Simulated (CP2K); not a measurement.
**A workflow on C3H5FO (SMILES CC=C(O)F)**

Aim: a structure relaxation (singlet C3H5FO, GFN1-xTB), then energy and forces (doublet C3H5FO+, GFN1-xTB), then a geometry optimisation (doublet C3H5FO+, GFN1-xTB), then energy and forces (singlet C3H5FO, GFN1-xTB) of C3H5FO. 

Program for the calculation: CP2K 2026.2.

## 1. Starting point

C3H5FO: 10 atoms, total charge 0, spin state singlet. As SMILES, `CC=C(O)F`. The shape is that of a GFN2-xTB optimisation. This is one conformer, not always the lowest. The run starts from this shape.

Bond lengths: C1–C2 1.493 Å, C2–C3 1.321 Å, C3–O4 1.343 Å, C3–F5 1.359 Å, C1–H6 1.089 Å, C1–H7 1.086 Å, C1–H8 1.089 Å, C2–H9 1.077 Å, O4–H10 0.965 Å. Some angles: C1–C2–C3 123.4°, C2–C3–O4 127.2°, C2–C3–F5 120.6°, O4–C3–F5 112.3°, C1–C2–H9 118.5°, C3–C2–H9 118.1°, C2–C1–H6 110.2°, C2–C1–H7 110.3°, C2–C1–H8 110.2°, C3–O4–H10 109.5°.

## 2. A geometry optimisation at GFN1-xTB (run 1)

molecule.inp reads:

```
&GLOBAL
 PROJECT molecule
 RUN_TYPE GEO_OPT
 PRINT_LEVEL LOW
&END GLOBAL
&MOTION
 &GEO_OPT
  OPTIMIZER BFGS
  MAX_ITER 100
  MAX_FORCE 4.5E-04
  RMS_FORCE 3.0E-04
 &END GEO_OPT
 # extra output
 &PRINT
  &TRAJECTORY
   &EACH
    GEO_OPT 1
   &END EACH
  &END TRAJECTORY
  &FORCES ON
   &EACH
    GEO_OPT 1
   &END EACH
  &END FORCES
  &RESTART OFF
  &END RESTART
  &RESTART_HISTORY OFF
  &END RESTART_HISTORY
 &END PRINT
&END MOTION
&FORCE_EVAL
 METHOD Quickstep
 &DFT
  &QS
   METHOD XTB
   EPS_DEFAULT 1.0E-10
   &XTB
    GFN_TYPE 1
    CHECK_ATOMIC_CHARGES F
   &END XTB
  &END QS
  # no periodic images
  &POISSON
   PERIODIC NONE
   POISSON_SOLVER ANALYTIC
  &END POISSON
  &SCF
   SCF_GUESS ATOMIC
   EPS_SCF 1.0E-06
   MAX_SCF 80
   &DIAGONALIZATION
    ALGORITHM STANDARD
   &END DIAGONALIZATION
   &MIXING
    METHOD BROYDEN_MIXING
    ALPHA 0.3
    NBUFFER 8
   &END MIXING
  &END SCF
  &PRINT
   &MOMENTS
    PERIODIC F
    REFERENCE COM
    MAX_MOMENT 1
   &END MOMENTS
   &MULLIKEN OFF
   &END MULLIKEN
   &HIRSHFELD OFF
   &END HIRSHFELD
  &END PRINT
 &END DFT
 # structure
 &SUBSYS
  # vacuum box
  &CELL
   ABC 16.3 15.2 15.1
   PERIODIC NONE
  &END CELL
  &COORD
   SCALED T
   C    0.43080920   0.44982730   0.50303444
   C    0.48887301   0.51753914   0.53763245
   C    0.55494110   0.54362993   0.49427020
   O    0.58093252   0.51538914   0.41477483
   F    0.60547791   0.60564178   0.52935364
   H    0.36946748   0.47755362   0.49680795
   H    0.45101411   0.42647862   0.43868874
   H    0.42735276   0.39435822   0.54854371
   H    0.47647607   0.54670691   0.60125894
   H    0.63053252   0.54614178   0.39874106
  &END COORD
 &END SUBSYS
&END FORCE_EVAL
```

Command:

```bash
$ OMP_NUM_THREADS=1 cp2k.psmp -i molecule.inp -o molecule.out
```

What it wrote:

```text
CP2K| version string:                                       CP2K version 2026.2
[...]
 GLOBAL| Method name                                                        CP2K
[...]
 GLOBAL| Run type                                                        GEO_OPT
[...]
                             - Atoms:                                         10
[...]
                             - Spherical basis functions:                     30
[...]
 Number of electrons:                                                         30
[...]
     1 NoMix/Diag. 0.30E+00    0.0     0.72107751       -18.7223123086 -1.87E+01
[...]
  *** SCF run converged in    28 steps ***
[...]
 ENERGY| Total FORCE_EVAL ( QS ) energy [hartree]            -18.867332805522160
[...]
 OPT| Step number                                                              0
[...]
 OPT| Total energy [hartree]                                      -18.8673328055
[...]
 OPT| Step number                                                              3
[...]
 OPT| Total energy [hartree]                                      -18.8676620006
[...]
 OPT| Step number                                                              4
[...]
 OPT| Total energy [hartree]                                      -18.8676598029
[...]
 ***                    GEOMETRY OPTIMIZATION COMPLETED                      ***
[...]
    22 Broy./Diag. 0.30E+00    0.0     0.00000042       -18.8676612836  3.57E-07
  *** SCF run converged in    22 steps ***
[...]
 TB_DIPOLE| Moment [Debye]         -0.05226438      -0.29776473      -0.44865374
 TB_DIPOLE| Derivative [a.u.]       0.00000000       0.00000000       0.00000000
 ENERGY| Total FORCE_EVAL ( QS ) energy [hartree]            -18.867661283598487
[...]
```

It took 1.4 s on 1 thread of AMD EPYC 7R43 (Zen 3), shared host; peak memory 0.19 GiB.

Step by step:

| step | energy from the first frame kept (eV) | largest force (eV/Å) |
| --- | --- | --- |
| 1 | 0.0000 | 0.3302 |
| 2 | -0.0019 | 0.0784 |
| 3 | -0.0021 | 0.0418 |
| 4 | -0.0021 | 0.0147 |
| 5 | -0.0021 | 0.0147 |

After the run. Bond lengths: C1–C2 1.503 Å, C2–C3 1.321 Å, C3–O4 1.340 Å, C3–F5 1.343 Å, C1–H6 1.092 Å, C1–H7 1.090 Å, C1–H8 1.092 Å, C2–H9 1.081 Å, O4–H10 0.966 Å. Some angles: C1–C2–C3 122.9°, C2–C3–O4 127.4°, C2–C3–F5 120.7°, O4–C3–F5 111.9°, C1–C2–H9 118.3°, C3–C2–H9 118.8°, C2–C1–H6 110.3°, C2–C1–H7 110.6°, C2–C1–H8 110.4°, C3–O4–H10 109.5°.

## 3. The doublet cation: energy and gradient at GFN1-xTB (run 2)

job.inp reads:

```
&GLOBAL
  PROJECT_NAME job
  RUN_TYPE ENERGY_FORCE
  PRINT_LEVEL MEDIUM
&END GLOBAL
&FORCE_EVAL
  METHOD QS
  &DFT
    CHARGE 1
    MULTIPLICITY 2
    UNRESTRICTED_KOHN_SHAM T
    &QS
      METHOD XTB
      EPS_DEFAULT 1.0E-10
      &XTB
        GFN_TYPE 1
        CHECK_ATOMIC_CHARGES F
      &END XTB
    &END QS
    ! cluster boundary conditions
    &POISSON
      PERIODIC NONE
      POISSON_SOLVER ANALYTIC
    &END POISSON
    &SCF
      SCF_GUESS ATOMIC
      EPS_SCF 1.0E-06
      MAX_SCF 40
      &OT ON
        MINIMIZER DIIS
        PRECONDITIONER FULL_ALL
      &END OT
      &OUTER_SCF
        EPS_SCF 1.0E-06
        MAX_SCF 8
      &END OUTER_SCF
    &END SCF
    &PRINT
      &MOMENTS
        PERIODIC F
        REFERENCE COM
        MAX_MOMENT 1
      &END MOMENTS
      &MO_CUBES
        NLUMO 5
        NHOMO -1
        WRITE_CUBE F
      &END MO_CUBES
      &HIRSHFELD OFF
      &END HIRSHFELD
    &END PRINT
  &END DFT
  &SUBSYS
    &CELL
      ABC [angstrom] 16.3 15.2 15.1
      PERIODIC NONE
    &END CELL
    &COORD
      SCALED T
      C    0.43085859   0.45029674   0.50256238
      C    0.48917601   0.51848010   0.53764126
      C    0.55512129   0.54429148   0.49388483
      O    0.58092429   0.51608681   0.41452258
      F    0.60543890   0.60552984   0.52798060
      H    0.36929552   0.47792234   0.49605397
      H    0.45093626   0.42670135   0.43794609
      H    0.42734307   0.39447016   0.54794450
      H    0.47638239   0.54753740   0.60153325
      H    0.63070448   0.54672655   0.39846675
    &END COORD
  &END SUBSYS
  ! extra output
  &PRINT
    &FORCES ON
    &END FORCES
  &END PRINT
&END FORCE_EVAL
```

Command:

```bash
$ OMP_NUM_THREADS=1 cp2k.psmp -i job.inp -o job.out
```

What it wrote:

```text
CP2K| version string:                                       CP2K version 2026.2
[...]
 GLOBAL| Method name                                                        CP2K
[...]
 GLOBAL| Run type                                                   ENERGY_FORCE
[...]
                             - Atoms:                                         10
[...]
                             - Spherical basis functions:                     30
[...]
 Number of electrons:                                                         15
[...]
     1 OT DIIS     0.15E+00    0.0     0.08400580       -18.0504401140 -1.81E+01
[...]
    14 OT DIIS     0.15E+00    0.0     0.00000099       -18.3179176353 -6.00E-10
  *** SCF run converged in    14 steps ***
[...]
 TB_DIPOLE| Moment [Debye]         -2.53167770      -1.71640369       0.24230602
 TB_DIPOLE| Derivative [a.u.]       0.00000000       0.00000000       0.00000000
[...]
 ENERGY| Total FORCE_EVAL ( QS ) energy [hartree]            -18.317917635424465
 FORCES| Atomic forces [hartree/bohr]
 FORCES|   Atom     x               y               z               |f|
 FORCES|      1  2.47096456E-02  1.68461967E-02 -2.64489420E-03   3.00225981E-02
 FORCES|      2 -6.93049308E-02 -3.84529696E-02  2.14958297E-02   8.21210996E-02
 FORCES|      3  9.08016931E-02  2.64816856E-02 -6.64715535E-02   1.15605772E-01
 FORCES|      4 -2.60575078E-02  1.31912423E-02  5.23766664E-02   5.99693069E-02
 FORCES|      5 -2.25528224E-02 -2.25565705E-02 -9.36231120E-03   3.32427668E-02
 FORCES|      6 -3.16308948E-03  5.88018170E-05  4.69784608E-03   5.66377529E-03
 FORCES|      7 -1.29064151E-04 -3.44300793E-04 -3.75482141E-04   5.25535374E-04
 FORCES|      8 -3.52374198E-03  5.48566301E-04  4.39935177E-03   5.66321274E-03
 FORCES|      9 -1.75217493E-04  1.94020388E-03  3.34219996E-03   3.86851300E-03
 FORCES|     10  9.39503541E-03  2.28714433E-03 -7.45765294E-03   1.22112369E-02
 FORCES| Sum    -7.11236625E-17  4.20670443E-17  2.87964097E-16
 FORCES| Total atomic force                                       2.99585602E-16
[...]
```

Wall time 1.5 s (1 thread of AMD EPYC 7R43 (Zen 3), shared host); peak memory 0.19 GiB.

## 4. The doublet cation: a structure relaxation at GFN1-xTB (run 3)

calc.inp reads:

```
&FORCE_EVAL
  METHOD Quickstep
  &DFT
    CHARGE 1
    MULTIPLICITY 2
    UKS T
    &QS
      METHOD XTB
      EPS_DEFAULT 1.0E-10
      &XTB
        GFN_TYPE 1
        CHECK_ATOMIC_CHARGES F
      &END XTB
    &END QS
    &POISSON
      PERIODIC NONE
      POISSON_SOLVER ANALYTIC
    &END POISSON
    &SCF
      SCF_GUESS ATOMIC
      EPS_SCF 1.0E-06
      MAX_SCF 40
      &OT ON
        MINIMIZER DIIS
        PRECONDITIONER FULL_ALL
      &END OT
      &OUTER_SCF
        EPS_SCF 1.0E-06
        MAX_SCF 8
      &END OUTER_SCF
    &END SCF
    &PRINT
      &MOMENTS
        PERIODIC F
        REFERENCE COM
        MAX_MOMENT 1
      &END MOMENTS
      &MULLIKEN OFF
      &END MULLIKEN
      &HIRSHFELD OFF
      &END HIRSHFELD
    &END PRINT
  &END DFT
  ! structure
  &SUBSYS
    ! vacuum box
    &CELL
      ABC [angstrom] 16.3 15.2 15.1
      PERIODIC NONE
    &END CELL
    &COORD
      SCALED T
      C    0.43085859   0.45029674   0.50256238
      C    0.48917601   0.51848010   0.53764126
      C    0.55512129   0.54429148   0.49388483
      O    0.58092429   0.51608681   0.41452258
      F    0.60543890   0.60552984   0.52798060
      H    0.36929552   0.47792234   0.49605397
      H    0.45093626   0.42670135   0.43794609
      H    0.42734307   0.39447016   0.54794450
      H    0.47638239   0.54753740   0.60153325
      H    0.63070448   0.54672655   0.39846675
    &END COORD
  &END SUBSYS
&END FORCE_EVAL
! ionic moves
&MOTION
  &GEO_OPT
    OPTIMIZER BFGS
    MAX_ITER 100
    MAX_FORCE 4.5E-04
    RMS_FORCE 3.0E-04
  &END GEO_OPT
  &PRINT
    &TRAJECTORY
      &EACH
        GEO_OPT 1
      &END EACH
    &END TRAJECTORY
    &FORCES ON
      &EACH
        GEO_OPT 1
      &END EACH
    &END FORCES
    &RESTART OFF
    &END RESTART
    &RESTART_HISTORY OFF
    &END RESTART_HISTORY
  &END PRINT
&END MOTION
&GLOBAL
  PROJECT calc
  RUN_TYPE GEO_OPT
  PRINT_LEVEL LOW
&END GLOBAL
```

Command:

```bash
$ OMP_NUM_THREADS=1 cp2k.psmp calc.inp > calc.out
```

What it wrote:

```text
CP2K| version string:                                       CP2K version 2026.2
[...]
 GLOBAL| Method name                                                        CP2K
[...]
 GLOBAL| Run type                                                        GEO_OPT
[...]
                             - Atoms:                                         10
[...]
                             - Spherical basis functions:                     30
[...]
 Number of electrons:                                                         15
[...]
     1 OT DIIS     0.15E+00    0.0     0.08400580       -18.0504401140 -1.81E+01
[...]
  *** SCF run converged in    14 steps ***
[...]
 ENERGY| Total FORCE_EVAL ( QS ) energy [hartree]            -18.317917635424465
[...]
 OPT| Step number                                                              0
[...]
 OPT| Total energy [hartree]                                      -18.3179176354
[...]
 OPT| Step number                                                              6
[...]
 OPT| Total energy [hartree]                                      -18.3300564026
[...]
 OPT| Step number                                                              7
[...]
 OPT| Total energy [hartree]                                      -18.3300568137
[...]
 ***                    GEOMETRY OPTIMIZATION COMPLETED                      ***
[...]
     4 OT DIIS     0.15E+00    0.0     0.00000063       -18.3300568137 -1.48E-09
  *** SCF run converged in     4 steps ***
[...]
 TB_DIPOLE| Moment [Debye]         -2.00212204      -1.66787455      -0.28487705
 TB_DIPOLE| Derivative [a.u.]       0.00000000       0.00000000       0.00000000
 ENERGY| Total FORCE_EVAL ( QS ) energy [hartree]            -18.330056813668843
[...]
```

Wall time 2.8 s (1 thread of AMD EPYC 7R43 (Zen 3), shared host); peak memory 0.19 GiB.

The path in brief:

| step | energy from the first frame kept (eV) | largest force (eV/Å) |
| --- | --- | --- |
| 1 | 0.0000 | 2.5925 |
| 2 | -0.0637 | 0.5938 |
| 3 | -0.0682 | 0.1658 |
| 4 | -0.0691 | 0.0562 |
| 5 | -0.0694 | 0.0246 |
| 6 | -0.0695 | 0.0219 |
| 7 | -0.0695 | 0.0089 |
| 8 | -0.0695 | 0.0089 |

After the run. Bond lengths: C1–C2 1.454 Å, C2–C3 1.397 Å, C3–O4 1.277 Å, C3–F5 1.296 Å, C1–H6 1.100 Å, C1–H7 1.088 Å, C1–H8 1.100 Å, C2–H9 1.086 Å, O4–H10 0.979 Å. Some angles: C1–C2–C3 123.1°, C2–C3–O4 124.5°, C2–C3–F5 118.7°, O4–C3–F5 116.8°, C1–C2–H9 120.1°, C3–C2–H9 116.8°, C2–C1–H6 109.8°, C2–C1–H7 113.5°, C2–C1–H8 109.8°, C3–O4–H10 116.1°.

## 5. Energy and forces at GFN1-xTB (run 4)

run.inp reads:

```
&GLOBAL
  PROJECT run
  RUN_TYPE ENERGY_FORCE
  PRINT_LEVEL MEDIUM
&END GLOBAL

&FORCE_EVAL
  METHOD QUICKSTEP
  &DFT
    CHARGE 0
    MULTIPLICITY 1
    &QS
      METHOD XTB
      EPS_DEFAULT 1.0E-10
      &XTB
        GFN_TYPE 1
        CHECK_ATOMIC_CHARGES F
      &END XTB
    &END QS
    &POISSON
      PERIODIC NONE
      POISSON_SOLVER ANALYTIC
    &END POISSON
    &SCF
      SCF_GUESS ATOMIC
      EPS_SCF 1.0E-06
      MAX_SCF 80
      &DIAGONALIZATION
        ALGORITHM STANDARD
      &END DIAGONALIZATION
      &MIXING
        METHOD BROYDEN_MIXING
        ALPHA 0.3
        NBUFFER 8
      &END MIXING
    &END SCF
    &PRINT
      &MOMENTS
        PERIODIC F
        REFERENCE COM
        MAX_MOMENT 1
      &END MOMENTS
      &MO ON
        ENERGIES T
        OCCUPATION_NUMBERS T
        NDIGITS 6
        &EACH
          QS_SCF 0
        &END EACH
        ADD_LAST NUMERIC
      &END MO
      &HIRSHFELD OFF
      &END HIRSHFELD
    &END PRINT
  &END DFT
  &SUBSYS
    &CELL
      ABC [angstrom] 16.3 15.2 15.1
      PERIODIC NONE
    &END CELL
    &COORD
      SCALED T
      C    0.43189374   0.45015141   0.50387474
      C    0.48703908   0.51630378   0.53977096
      C    0.55724411   0.54527806   0.49543566
      O    0.58036945   0.51734701   0.41969904
      F    0.60276552   0.60457174   0.53270692
      H    0.36919037   0.47669464   0.50053765
      H    0.45061748   0.42550674   0.43931242
      H    0.42571288   0.39542826   0.55107149
      H    0.47461368   0.54572648   0.60390745
      H    0.63080963   0.54328865   0.39609255
    &END COORD
  &END SUBSYS
  &PRINT
    &FORCES ON
    &END FORCES
  &END PRINT
&END FORCE_EVAL
```

Command:

```bash
$ OMP_NUM_THREADS=1 cp2k.psmp -i run.inp > run.out 2>&1
```

What it wrote:

```text
CP2K| version string:                                       CP2K version 2026.2
[...]
 GLOBAL| Method name                                                        CP2K
[...]
 GLOBAL| Run type                                                   ENERGY_FORCE
[...]
                             - Atoms:                                         10
[...]
                             - Spherical basis functions:                     30
[...]
 Number of electrons:                                                         30
[...]
     1 NoMix/Diag. 0.30E+00    0.0     0.82020910       -18.7074127874 -1.87E+01
[...]
    26 Broy./Diag. 0.30E+00    0.0     0.00000021       -18.8544075045 -1.65E-07
  *** SCF run converged in    26 steps ***
[...]
 TB_DIPOLE| Moment [Debye]          0.60062382      -0.17079646      -1.00475105
 TB_DIPOLE| Derivative [a.u.]       0.00000000       0.00000000       0.00000000
[...]
 ENERGY| Total FORCE_EVAL ( QS ) energy [hartree]            -18.854407512428036
 FORCES| Atomic forces [hartree/bohr]
 FORCES|   Atom     x               y               z               |f|
 FORCES|      1 -2.77268298E-02 -1.90023078E-02  2.69062093E-03   3.37209761E-02
 FORCES|      2  7.33069694E-02  4.30177825E-02 -1.88976163E-02   8.70721614E-02
 FORCES|      3 -9.56681827E-02 -2.80131424E-02  7.02019736E-02   1.21923970E-01
 FORCES|      4  2.80815247E-02 -1.68160849E-02 -6.11779003E-02   6.93836309E-02
 FORCES|      5  2.47302784E-02  2.61657367E-02  1.24842843E-02   3.81062961E-02
 FORCES|      6  1.88696038E-03  5.42792861E-04 -6.34423250E-03   6.64112412E-03
 FORCES|      7  2.19730579E-04  2.56539385E-04  1.49471788E-04   3.69372169E-04
 FORCES|      8  4.25067109E-03 -2.59922284E-03 -4.39029726E-03   6.64069831E-03
 FORCES|      9  3.50584986E-05 -1.77564430E-03 -2.88416914E-03   3.38711875E-03
 FORCES|     10 -9.11618065E-03 -1.77644918E-03  8.16786490E-03   1.23682876E-02
 FORCES| Sum    -1.12757026E-16 -1.55691432E-16 -4.77048956E-16
 FORCES| Total atomic force                                       5.14324484E-16
[...]
```

It took 1.2 s on 1 thread of AMD EPYC 7R43 (Zen 3), shared host; peak memory 0.19 GiB.

## 6. What came out

| quantity | value |
| --- | --- |
| run 1, GFN1-xTB: total energy at the end | -18.86766 Eh |
| run 1, GFN1-xTB: dipole moment (from atomic charges alone) | 0.54 D |
| run 1, GFN1-xTB: dispersion energy | -6.67 kJ/mol |
| doublet cation, run 2: total energy | -18.31792 Eh |
| doublet cation, run 2: HOMO energy (highest over α and β) | -18.53 eV |
| doublet cation, run 2: dispersion energy | -6.67 kJ/mol |
| doublet cation, run 2: largest force on an atom | 5.945 eV/Å |
| doublet cation, run 3: total energy at the end | -18.33006 Eh |
| doublet cation, run 3: dispersion energy | -6.67 kJ/mol |
| run 4, GFN1-xTB: total energy | -18.85441 Eh |
| run 4, GFN1-xTB: dipole moment (from atomic charges alone) | 1.18 D |
| run 4, GFN1-xTB: HOMO energy | -10.62 eV |
| run 4, GFN1-xTB: largest force on an atom | 6.270 eV/Å |
| adiabatic ionisation energy (to the doublet cation, no zero-point term) | 14.629 eV |

**Reading.** No empirical shift is applied, and without it xTB methods put this difference several eV too high. The largest force (run 4, GFN1-xTB) is 6.27 eV/Å: the shape isn't a stationary point for this species at this level. The adiabatic ionisation energy (to the doublet cation, no zero-point term) is 14.63 eV (337 kcal/mol). The optimisation (run 1, GFN1-xTB) took 4 steps and changed the energy by -0.009 eV. The optimisation (doublet cation, run 3) took 7 steps and changed the energy by -0.330 eV.
